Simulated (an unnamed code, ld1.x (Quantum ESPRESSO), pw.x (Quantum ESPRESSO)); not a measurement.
## From atom to crystal: TM potential for At (Z = 85)

- Element: astatine
- Generator: ld1.x (Quantum ESPRESSO) 7.5
- Type: norm-conserving Troullier–Martins (Kleinman–Bylander form)
- Functional: PBE
- Relativity: scalar-relativistic
- Frozen core: [Xe] 4f14 5d10
- Valence charge: 7
- Reference configuration: 6s2 6p5
- Partial waves: 6s (bound): rc 1.75 bohr; 6d channel at 0.45 Ry: rc 1.55 bohr; 6p (bound): rc 1.90 bohr
- Local potential: the p channel
- Core correction: a·sin(br)/r model core, default radius (core density twice the valence density)

Atomic tests: cutoffs needed: 35 Ry and 60 Ry (the cutoffs (Ry, on a coarse ladder) from which the occupation-weighted sum of valence levels, in a spherical-Bessel basis at the reference potential, stays within 10 and 1 mRy of its value at 400 Ry); ghost test: no extra level below or beside the all-electron valence levels (s, d, p, f tested) (spherical-Bessel basis up to 400 Ry, 20 bohr box); largest excitation error: -260 meV (all-electron minus pseudo) for 6s2 6p1, out of 7 test configurations.

Crystal test: fcc At in pw.x 7.5, no spin, 11³ k-points, Fermi–Dirac smearing 0.01 Ry, cutoffs 75/300 Ry. The reference is all-electron LAPW (unnamed code) with the same functional, mesh and smearing; V0 and B0 come from Birch–Murnaghan fits to the pressures at five volumes. Errors are pseudo minus all-electron; Δ is the rms difference of the E(V) curves that follow from these fits, minima aligned, over ±6 % about the mean V0. Mesh and smearing are coarse, so the numbers serve the comparison and aren't converged zero-temperature values; the lattice is a test structure that the element need not adopt.

All-electron: a0 = 5.405 Å (V0 = 39.48 Å³/atom), B0 = 22.0 GPa.

How far does the potential miss the all-electron equation of state?

mean pressure error (GPa): -3.98. The pressure does not cross zero within the volumes sampled, so no fit is given. This is a poor potential for the solid.

```
V (Å³/atom)  P all-electron (GPa)  P pseudo (GPa)
     37.577                  1.26           -3.58
     38.566                  0.55           -3.81
     39.555                 -0.04           -3.97
     40.544                 -0.54           -4.08
     41.533                 -0.96           -4.17
```

At the middle volume, how do free energy and pressure move when the wave cutoff is lowered (ecutrho kept at four times it)?

```
cutoff (Ry)  shift of F (meV/atom)  shift of P (GPa)
         34                  +77.0             -1.19
         45                  +49.3             -0.35
         60                   +6.3             -0.25
```

The run at the middle volume (56 k-points, 6 iterations) took about 17 s on one core of a shared host (Neoverse-V1, 32 threads, 247 GiB, load 24).
